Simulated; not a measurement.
System: wurtzite ZnSe (metastable phase). Method: r²SCAN+rVV10 (PAW).

Numerical settings: plane-wave cutoff 560 eV, 12×12×6 k mesh (along the axes of the cell as run), Fermi–Dirac smearing 0.01 eV, scalar-relativistic PAW data made under PBE.

Energies at three volumes about the minimum:

```tsv
V (Å³/atom)	E − E_lowest (meV/atom)
21.999	1.96
22.448	0.00
22.897	1.83
```

### Question
Fit a parabola by hand: where is the minimum, and what is the bulk modulus?

### Answer
Slopes: (0.00 − 1.96)/(22.448 − 21.999) = -4.365 and (1.83 − 0.00)/(22.897 − 22.448) = 4.076 meV/Å³. Curvature E″ = 2 × (4.076 − (-4.365))/(22.897 − 21.999) = 18.800 meV/Å⁶. From the middle of the first interval, the slope vanishes at V0 = 22.2235 − (-4.365)/18.800 = 22.456 Å³/atom. B = V0 E″ = 22.456 × 18.800 meV/Å³ × 0.1602 GPa per meV/Å³ = 67.6 GPa. The full Birch–Murnaghan fit to all volumes gives V0 = 22.448 Å³/atom and B0 = 67.6 GPa.

Shape and atoms are relaxed at each volume.

Note: the bulk modulus comes from volumes at which shape and atoms were relaxed.

The program is a first-principles code.
